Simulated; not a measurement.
`CC1CCCS1` + `CSS` → `CSSC` + `C1CCSC1` at 400 K and 1 bar (substitution at a C–C bond).

Calculated with an electronic-structure code (gas phase, PBE0-D4/def2-TZVP geometries, no zero-point term in ΔE). CBS: MP2 limit from def2 TZ/QZ plus the TZ coupled-cluster correction, frozen cores. Each species was taken in one conformer, which may not be the lowest.

| species | CCSD(T)/CBS energy (Eh) | H − E (kJ/mol) | S (J/(mol·K)) |
| --- | --- | --- | --- |
| `CC1CCCS1` | -594.07306 | 405.7 | 371.4 |
| `CSS` | -836.00794 | 149.0 | 316.6 |
| `CSSC` | -875.26995 | 233.0 | 356.4 |
| `C1CCSC1` | -554.80871 | 325.8 | 329.3 |

H − E and S are ideal-gas, rigid-rotor, harmonic terms from PBE0-D4/def2-TZVP, for one conformer and one mirror image of each species. 1 Eh = 2625.50 kJ/mol, R = 8.31446 J/(mol·K).

By hand: ΔE, ΔH, ΔS and ΔG.

ΔE = (-875.26995) + (-554.80871) − (-594.07306) − (-836.00794) = 0.00234 Eh = 6.1 kJ/mol. Δ(H − E) = 233.0 + 325.8 − 405.7 − 149.0 = 4.1, so ΔH = 10.2 kJ/mol. ΔS = 356.4 + 329.3 − 371.4 − 316.6 = -2.3 J/(mol·K). ΔG = 10.2 − 400 × (-2.3)/1000 = 11.1 kJ/mol.

By hand: the equilibrium constant, and the temperature at which ΔG would vanish if ΔH and ΔS stayed fixed.

log₁₀ K = −ΔG/(RT ln 10) = -1.4. ΔH and −TΔS have one sign here, so there is no such temperature. One of them is within its doubt of zero, so this could turn.

The number of gas molecules stays the same, so ΔS is small and ΔH decides. A doubt of 5 kJ/mol in ΔE shifts log₁₀ K by 0.7 here. Other conformers and mirror images would add mixing entropy, several J/(mol·K) or more a flexible species. These are equilibria of isolated gas molecules and say nothing of rates. Largest T1 diagnostic: 0.011 (customary marks: 0.02 for closed shells, 0.045 for open ones).

Wall-clock times of runs on species here (7 to 16 atoms): PBE0-D4/def2-TZVP relaxation (4 runs), 11 to 50 s each on 2 to 4 threads, plus one NVIDIA H100 GPU for one of the runs; PBE0-D4/def2-TZVP vibrational analysis (4 runs), 57 s to 9.3 min each on 2 to 4 threads, plus one NVIDIA H100 GPU for one of the runs. They ran on AMD EPYC 7R13 or Arm Neoverse V2 (where recorded). Some hosts and some GPUs were shared, and the program was a development build.
